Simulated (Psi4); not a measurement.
# revPBE/def2-SVPD run of C2H5N (aziridine)

Aim: the vertical ionisation energy of C2H5N (aziridine) at revPBE/def2-SVPD, from 2 runs. 

The calculation is run with Psi4 1.11.

3 further runs of the same task are left out: 3 set aside as unsound or not needed.

### Step 1. The structure to begin with

C2H5N has 8 atoms, charge 0, and is taken as a singlet. SMILES: `C1CN1`. The coordinates come from a PBE0-D4/def2-TZVP relaxation.

Bond lengths: C1–C2 1.474 Å, C1–N3 1.458 Å, C2–N3 1.458 Å, C1–H4 1.085 Å, C1–H5 1.084 Å, C2–H6 1.084 Å, C2–H7 1.085 Å, N3–H8 1.013 Å. Some angles: C1–C2–N3 59.6°, C2–C1–N3 59.6°, C1–N3–C2 60.7°, C1–C2–H6 119.8°, C1–C2–H7 117.8°, N3–C2–H6 114.9°, N3–C2–H7 118.8°, C2–C1–H4 117.8°, C2–C1–H5 119.8°, N3–C1–H4 118.8°.

### Step 2. The energy at revPBE/def2-SVPD

c2h5n.py reads:

```python
import psi4

psi4.set_memory(1600000000)
psi4.set_num_threads(1)
psi4.set_output_file('psi4.out', False)

molecule = psi4.geometry("""
C
C 1 1.474395
N 1 1.45824 2 59.63293
H 1 1.085386 3 118.83205 2 107.1674
H 1 1.084355 4 114.75786 3 -141.53611
H 2 1.084356 3 114.89004 1 111.35062
H 2 1.085381 6 114.76014 3 -143.07604
H 3 1.013479 1 110.35909 5 146.09602
units angstrom
symmetry c1
""")

options = {'basis': 'def2-SVPD', 'reference': 'rks', 'puream': True, 'e_convergence': 1e-09, 'd_convergence': 1e-08, 'scf_type': 'pk', 'dft_radial_points': 99, 'dft_spherical_points': 590}
psi4.set_options(options)

E, wfn = psi4.energy('revpbe', molecule=molecule, return_wfn=True)
psi4.oeprop(wfn, 'WIBERG_LOWDIN_INDICES', 'MAYER_INDICES', 'QUADRUPOLE', title='REVPBE')
print('E =', round(E, 9))
for k, v in sorted(psi4.core.scalar_variables().items()):
    print(f'{k:45s} {v:18.10f}')
```

Run with:

```bash
python c2h5n.py
```

psi4.out:

```text
[...]
  Running in c1 symmetry.
[...]
  Nuclear repulsion =   76.577793523299334
[...]
  Multiplicity = 1
[...]
  Nalpha       = 12
  Nbeta        = 12
[...]
    Number of basis functions: 100
[...]
   @RKS iter   1:  -133.47503291974982    6.92542e-02   7.72053e-03 ADIIS/DIIS
[...]
   @RKS iter  10:  -133.79809267350637   -2.76543e-11   9.77296e-09 DIIS
[...]
    Orbital Energies [Eh]
    ---------------------
    Doubly Occupied:
       1A    -14.006496     2A     -9.934041     3A     -9.933898
       4A     -0.879932     5A     -0.589966     6A     -0.549980
       7A     -0.472637     8A     -0.422326     9A     -0.329626
      10A     -0.309822    11A     -0.296596    12A     -0.211030
[...]
  @RKS Final Energy:  -133.79809267350637
   => Energetics <=
    Nuclear Repulsion Energy =             76.5777935232993343
    One-Electron Energy =                -330.7599719878080577
    Two-Electron Energy =                 139.9490653474231010
    DFT Exchange-Correlation Energy =     -19.5649795564207629
    Empirical Dispersion Energy =           0.0000000000000000
    VV10 Nonlocal Energy =                  0.0000000000000000
    Total Energy =                       -133.7980926735063747
[...]
 Multipole Moments:
 ------------------------------------------------------------------------------------
     Multipole            Electronic (a.u.)      Nuclear  (a.u.)        Total (a.u.)
 ------------------------------------------------------------------------------------
 L = 1.  Multiply by 2.5417464519 to convert [e a0] to [Debye]
 Dipole X            :          0.2589469           -0.7550541           -0.4961072
 Dipole Y            :          1.0235061           -1.4063961           -0.3828900
 Dipole Z            :          0.0000011            0.0000006            0.0000017
 Magnitude           :                                                    0.6266795
 L = 2.  Multiply by 1.3450342976 to convert [e a0^2] to [Debye ang]
 Quadrupole XX       :        -28.1968104           14.8606024          -13.3362080
 Quadrupole XY       :          2.0814467           -3.5789353           -1.4974887
[...]
```

On the terminal:

```text
E = -133.798092674
CURRENT ENERGY                                   -133.7980926735
CURRENT REFERENCE ENERGY                         -133.7980926735
DD SOLVATION ENERGY                                 0.0000000000
DFT FUNCTIONAL TOTAL ENERGY                      -133.7980926735
DFT TOTAL ENERGY                                 -133.7980926735
DFT VV10 ENERGY                                     0.0000000000
DFT XC ENERGY                                     -19.5649795564
GRID ELECTRONS ALPHA                               11.9999990824
GRID ELECTRONS BETA                                11.9999990824
GRID ELECTRONS TOTAL                               23.9999981647
NUCLEAR REPULSION ENERGY                           76.5777935233
ONE-ELECTRON ENERGY                              -330.7599719878
PCM POLARIZATION ENERGY                             0.0000000000
PE ENERGY                                           0.0000000000
SCF ITERATION ENERGY                             -133.7980926735
SCF ITERATIONS                                     10.0000000000
SCF TOTAL ENERGY                                 -133.7980926735
TWO-ELECTRON ENERGY                               139.9490653474
XC GRID RADIAL POINTS                              99.0000000000
XC GRID SPHERICAL POINTS                          590.0000000000
XC GRID TOTAL POINTS                           444816.0000000000
```

Wall time 26 s (1 thread of Intel Xeon at 2.70GHz, shared host); peak memory 0.74 GiB.

### Step 3. The doublet cation: energy and gradient at U-revPBE/def2-SVPD

c2h5n.dat reads:

```
memory 1600 MB

molecule m {
  1 2
  C
  C 1 r2
  N 1 r3 2 a3
  H 1 r4 3 a4 2 d4
  H 1 r5 4 a5 3 d5
  H 2 r6 3 a6 1 d6
  H 2 r7 6 a7 3 d7
  H 3 r8 1 a8 5 d8

  r2 = 1.474395
  r3 = 1.45824
  a3 = 59.63293
  r4 = 1.085386
  a4 = 118.83205
  d4 = 107.1674
  r5 = 1.084355
  a5 = 114.75786
  d5 = -141.53611
  r6 = 1.084356
  a6 = 114.89004
  d6 = 111.35062
  r7 = 1.085381
  a7 = 114.76014
  d7 = -143.07604
  r8 = 1.013479
  a8 = 110.35909
  d8 = 146.09602
  symmetry c1
  no_reorient
  no_com
}

set {
  basis def2-SVPD
  reference uks
  puream true
  e_convergence 1e-09
  d_convergence 1e-08
  scf_type pk
  dft_radial_points 99
  dft_spherical_points 590
  maxiter 100
}

result, w = gradient("revpbe", return_wfn=True)
oeprop(w, "MULLIKEN_CHARGES", "WIBERG_LOWDIN_INDICES", "LOWDIN_CHARGES", title="REVPBE")
print_variables()
```

Run with:

```bash
psi4 -n 1 c2h5n.dat c2h5n.out
```

c2h5n.out, cut to the lines that bear on the results:

```text
[...]
  Running in c1 symmetry.
[...]
  Nuclear repulsion =   76.577793523299349
[...]
  Multiplicity = 2
[...]
  Nalpha       = 12
  Nbeta        = 11
[...]
    Number of basis functions: 100
[...]
   @UKS iter   1:  -133.27973874615029    2.64548e-01   5.60930e-03 DIIS/ADIIS
[...]
   @UKS iter  13:  -133.44371751774148   -4.32010e-12   3.26698e-09 DIIS
[...]
   @S^2 Observed:                7.522874272E-01
[...]
  @UKS Final Energy:  -133.44371751774148
   => Energetics <=
    Nuclear Repulsion Energy =             76.5777935232993485
    One-Electron Energy =                -323.6823352786299779
    Two-Electron Energy =                 132.9032653537600481
    DFT Exchange-Correlation Energy =     -19.2424411161708981
    Empirical Dispersion Energy =           0.0000000000000000
    VV10 Nonlocal Energy =                  0.0000000000000000
    Total Energy =                       -133.4437175177414758
[...]
 Multipole Moments:
 ------------------------------------------------------------------------------------
     Multipole            Electronic (a.u.)      Nuclear  (a.u.)        Total (a.u.)
 ------------------------------------------------------------------------------------
 L = 1.  Multiply by 2.5417464519 to convert [e a0] to [Debye]
 Dipole X            :          0.3457183           -0.7550541           -0.4093358
 Dipole Y            :          1.3188563           -1.4063961           -0.0875398
 Dipole Z            :         -0.0000195            0.0000006           -0.0000189
 Magnitude           :                                                    0.4185917
[...]
  -Total Gradient:
     Atom            X                  Y                   Z
    ------   -----------------  -----------------  -----------------
       1       -0.018018498959    -0.008752572264     0.027475812528
       2       -0.018015612796    -0.008754081584    -0.027477308590
       3        0.039660832352     0.047339867167     0.000002746830
       4        0.009815332080    -0.006917546538     0.013044413291
       5       -0.015080542811     0.009309432661     0.001915907230
       6       -0.015079273998     0.009314317626    -0.001914064203
       7        0.009816880654    -0.006916842368    -0.013048698132
       8        0.006904644975    -0.034623640198     0.000001190901
[...]
  Mulliken Charges: (a.u.)
   Center  Symbol    Alpha    Beta     Spin     Total
       1     C     2.71595  2.61374  0.10221  0.67031
[...]
```

Wall time 53 s (1 thread of Intel Xeon at 2.70GHz, shared host); peak memory 0.74 GiB.

### Step 4. Summary of results

Level: revPBE/def2-SVPD.

| quantity | value |
| --- | --- |
| singlet C2H5N: total energy | -133.79809 Eh |
| singlet C2H5N: dipole moment | 1.59 D |
| singlet C2H5N: HOMO energy | -5.74 eV |
| singlet C2H5N: LUMO energy | 0.18 eV |
| singlet C2H5N: HOMO–LUMO gap | 5.92 eV |
| doublet cation: total energy | -133.44372 Eh |
| doublet cation: HOMO energy (highest over α and β) | -15.18 eV |
| doublet cation: LUMO energy (lowest over α and β) | -13.47 eV |
| doublet cation: ⟨S²⟩ | 0.752 |
| doublet cation: largest force on an atom | 3.176 eV/Å |
| vertical ionisation energy (to the doublet cation) | 9.643 eV |

**Reading.** Removing an electron at fixed nuclei costs 9.64 eV (930 kJ/mol). −ε(HOMO) before ionisation, 5.74 eV, is 3.90 eV below this ionisation energy.
